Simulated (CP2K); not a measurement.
# P4 (SMILES P12P3P1P23): PBE/TZV2P-MOLOPT-PBE-GTH (core potential)

What is the vertical singlet–triplet gap of P4 at PBE/TZV2P-MOLOPT-PBE-GTH (core potential)? 

The results are computed with CP2K 2026.2.

1 further run of the same task is left out (it didn't finish).

## Step 1: The molecule

P4 has 4 atoms, charge 0, and is taken as a singlet. As SMILES, `P12P3P1P23`. The coordinates come from a PBE0-D4/def2-TZVP relaxation.

Bond lengths: P1–P2 2.184 Å, P1–P3 2.184 Å, P2–P3 2.184 Å, P1–P4 2.184 Å, P2–P4 2.184 Å, P3–P4 2.184 Å. Some angles: P1–P2–P3 60.0°, P1–P2–P4 60.0°, P3–P2–P4 60.0°, P2–P1–P3 60.0°, P2–P1–P4 60.0°, P3–P1–P4 60.0°, P1–P3–P2 60.0°, P1–P3–P4 60.0°, P2–P3–P4 60.0°, P1–P4–P2 60.0°.

## Step 2: A single-point energy at PBE/TZV2P-MOLOPT-PBE-GTH (core potential)

molecule.xyz reads:

```xyz
4

P     -0.724800    -0.100000     1.119400
P      1.294900     0.109800     0.315700
P     -0.185000    -1.091700    -0.749800
P     -0.385100     1.081900    -0.685200
```

job.inp reads:

```
&GLOBAL
   PROJECT job
   RUN_TYPE ENERGY
   PRINT_LEVEL MEDIUM
&END GLOBAL
&FORCE_EVAL
   METHOD QS
   &DFT
      BASIS_SET_FILE_NAME BASIS_MOLOPT_UZH
      POTENTIAL_FILE_NAME POTENTIAL_UZH
      CHARGE 0
      MULTIPLICITY 1
      &QS
         METHOD GPW
         EPS_DEFAULT 1.0E-10
      &END QS
      &MGRID
         CUTOFF 400
         REL_CUTOFF 50
         NGRIDS 4
      &END MGRID
      &POISSON
         PERIODIC NONE
         POISSON_SOLVER MULTIPOLE
      &END POISSON
      &SCF
         SCF_GUESS ATOMIC
         EPS_SCF 1.0E-06
         MAX_SCF 100
         ADDED_MOS 3
         &DIAGONALIZATION
            ALGORITHM STANDARD
         &END DIAGONALIZATION
         &MIXING
            METHOD DIRECT_P_MIXING
            ALPHA 0.4
         &END MIXING
      &END SCF
      &XC
         &XC_FUNCTIONAL PBE
         &END XC_FUNCTIONAL
      &END XC
      &PRINT
         &MOMENTS
            PERIODIC F
            REFERENCE COM
            MAX_MOMENT 1
         &END MOMENTS
         &MO ON
            ENERGIES T
            OCCUPATION_NUMBERS T
            NDIGITS 6
            &EACH
               QS_SCF 0
            &END EACH
            ADD_LAST NUMERIC
         &END MO
         &HIRSHFELD OFF
         &END HIRSHFELD
      &END PRINT
   &END DFT
   &SUBSYS
      &CELL
         ABC [angstrom] 9 9.2 8.9
         PERIODIC NONE
      &END CELL
      &TOPOLOGY
         COORD_FILE_NAME molecule.xyz
         COORD_FILE_FORMAT XYZ
         &CENTER_COORDINATES
         &END CENTER_COORDINATES
      &END TOPOLOGY
      &KIND P
         BASIS_SET TZV2P-MOLOPT-PBE-GTH-q5
         POTENTIAL GTH-PBE-q5
      &END KIND
   &END SUBSYS
&END FORCE_EVAL
```

On the command line:

```console
$ OMP_NUM_THREADS=1 cp2k.psmp -i job.inp -o job.out
```

Log:

```text
CP2K| version string:                                       CP2K version 2026.2
[...]
 GLOBAL| Method name                                                        CP2K
[...]
 GLOBAL| Run type                                                         ENERGY
[...]
 DFT| Spin restricted Kohn-Sham (RKS) calculation                            RKS
 DFT| Multiplicity                                                             1
[...]
 DFT| Charge                                                                   0
[...]
 FUNCTIONAL| PBE:
 QS| Method:                                                                 GPW
[...]
 QS| Density cutoff [a.u.]:                                                200.0
[...]
 QS| Relative density cutoff [a.u.]:                                        25.0
[...]
                             - Atoms:                                          4
[...]
                             - Spherical basis functions:                    116
[...]
 Number of electrons:                                                         20
[...]
     1 P_Mix/Diag. 0.40E+00    1.0     0.46714521       -26.4577049204 -2.65E+01
[...]
    14 DIIS/Diag.  0.21E-06    1.0     0.00000024       -26.3463619113 -5.66E-12
  *** SCF run converged in    14 steps ***
[...]
  Overlap energy of the core charge distribution:               0.00000000042429
  Self energy of the core charge distribution:                -65.58411604649113
  Core Hamiltonian energy:                                     14.08337962746370
  Hartree energy:                                              31.79335606773558
  Exchange-correlation energy:                                 -6.63898156045018
  Total energy:                                               -26.34636191131775
[...]
                     Mulliken Population Analysis
 #  Atom  Element  Kind  Atomic population                           Net charge
       1     P        1          4.999902                              0.000098
       2     P        1          5.000374                             -0.000374
       3     P        1          4.999879                              0.000121
       4     P        1          4.999845                              0.000155
 # Total charge                             20.000000                  0.000000
[...]
  Dipole moment [Debye]
    X= -0.5856917E-02 Y=  0.9121285E-04 Z= -0.1544621E-02  Total=      0.0060579
 ENERGY| Total FORCE_EVAL ( QS ) energy [hartree]            -26.346361911317747
[...]
```

Run time: 15 s. Hardware: 1 thread of Arm Neoverse V1, shared host; peak memory 0.66 GiB.

## Step 3: The triplet

qs.inp reads:

```
&FORCE_EVAL
  METHOD QUICKSTEP
  &DFT
    BASIS_SET_FILE_NAME BASIS_MOLOPT_UZH
    POTENTIAL_FILE_NAME POTENTIAL_UZH
    CHARGE 0
    MULTIPLICITY 3
    SPIN_POLARIZED T
    &QS
      METHOD GPW
      EPS_DEFAULT 1.0E-10
    &END
    &MGRID
      CUTOFF 400
      REL_CUTOFF 50
      NGRIDS 4
    &END
    &POISSON
      PERIODIC NONE
      POISSON_SOLVER MULTIPOLE
    &END
    &SCF
      SCF_GUESS ATOMIC
      EPS_SCF 1.0E-06
      MAX_SCF 40
      &OT ON
        MINIMIZER CG
        PRECONDITIONER FULL_SINGLE_INVERSE
        LINESEARCH 3PNT
      &END
      &OUTER_SCF
        EPS_SCF 1.0E-06
        MAX_SCF 10
      &END
    &END
    &XC
      &XC_FUNCTIONAL PBE
      &END
    &END
    &PRINT
      &MOMENTS
        PERIODIC F
        REFERENCE COM
        MAX_MOMENT 1
      &END
      &MO_CUBES
        NLUMO 1
        NHOMO -1
        WRITE_CUBE F
      &END
      &HIRSHFELD OFF
      &END
    &END
  &END
  &SUBSYS
    &CELL
      ABC [angstrom] 9 9.2 8.9
      PERIODIC NONE
    &END
    &COORD
      UNIT bohr
      P     -1.3696735    -0.1889726     2.1153594
      P      2.4470064     0.2074919     0.5965865
      P     -0.3495993    -2.0630140    -1.4169166
      P     -0.7277335     2.0444947    -1.2948403
    &END
    &TOPOLOGY
      &CENTER_COORDINATES
      &END
    &END
    &KIND P
      BASIS_SET TZV2P-MOLOPT-PBE-GTH-q5
      POTENTIAL GTH-PBE-q5
    &END
  &END
&END

&GLOBAL
  PROJECT qs
  RUN_TYPE ENERGY
  PRINT_LEVEL MEDIUM
&END
```

On the command line:

```console
$ OMP_NUM_THREADS=1 cp2k.psmp -i qs.inp > qs.out 2>&1
```

Log:

```text
CP2K| version string:                                       CP2K version 2026.2
[...]
 GLOBAL| Method name                                                        CP2K
[...]
 GLOBAL| Run type                                                         ENERGY
[...]
 DFT| Spin unrestricted (spin-polarized) Kohn-Sham calculation               UKS
 DFT| Multiplicity                                                             3
[...]
 DFT| Charge                                                                   0
[...]
 FUNCTIONAL| PBE:
 QS| Method:                                                                 GPW
[...]
 QS| Density cutoff [a.u.]:                                                200.0
[...]
 QS| Relative density cutoff [a.u.]:                                        25.0
[...]
                             - Atoms:                                          4
[...]
                             - Spherical basis functions:                    116
[...]
 Number of electrons:                                                         11
[...]
     1 OT CG       0.64E-01    1.6     0.06641473       -24.8345517220 -2.48E+01
[...]
    28 OT CG       0.14E+00    1.6     0.00000059       -26.1774876274 -2.78E-10
  *** SCF run converged in    28 steps ***
[...]
  Overlap energy of the core charge distribution:               0.00000000042429
  Self energy of the core charge distribution:                -65.58411604649113
  Core Hamiltonian energy:                                     14.34759985885839
  Hartree energy:                                              31.72159946422875
  Exchange-correlation energy:                                 -6.66257090443728
  Total energy:                                               -26.17748762741698
[...]
                     Mulliken Population Analysis
 #  Atom  Element  Kind  Atomic population (alpha,beta) Net charge  Spin moment
       1     P        1         2.751660     2.248880    -0.000540     0.502780
       2     P        1         2.750525     2.249766    -0.000291     0.500759
       3     P        1         2.749578     2.250314     0.000109     0.499264
       4     P        1         2.748237     2.251041     0.000722     0.497197
 # Total charge and spin       11.000000     9.000000    -0.000000     2.000000
[...]
  Dipole moment [Debye]
    X= -0.8135271E-02 Y=  0.3011774E-02 Z= -0.8439992E-02  Total=      0.0121032
[...]
 HOMO - LUMO gap [eV] :    0.415078
 ENERGY| Total FORCE_EVAL ( QS ) energy [hartree]            -26.177487627416976
[...]
```

Run time: 6.4 min. Hardware: 1 thread of Arm Neoverse V1, shared host; peak memory 0.84 GiB.

## Step 4: Summary of results

Level: PBE/TZV2P-MOLOPT-PBE-GTH (core potential).

| quantity | value |
| --- | --- |
| singlet: total energy | -26.34636 Eh |
| singlet: dipole moment | 0.01 D |
| singlet: HOMO energy | -6.49 eV |
| singlet: LUMO energy | -1.38 eV |
| singlet: HOMO–LUMO gap | 5.11 eV |
| triplet: total energy | -26.17749 Eh |
| triplet: dipole moment | 0.01 D |
| triplet: HOMO energy (highest over α and β) | -2.03 eV |
| triplet: ⟨S²⟩ | 2.017 |
| vertical energy of the triplet above the singlet | 4.595 eV |

**Reading.** At this shape the triplet lies 4.60 eV (443 kJ/mol) above the singlet.
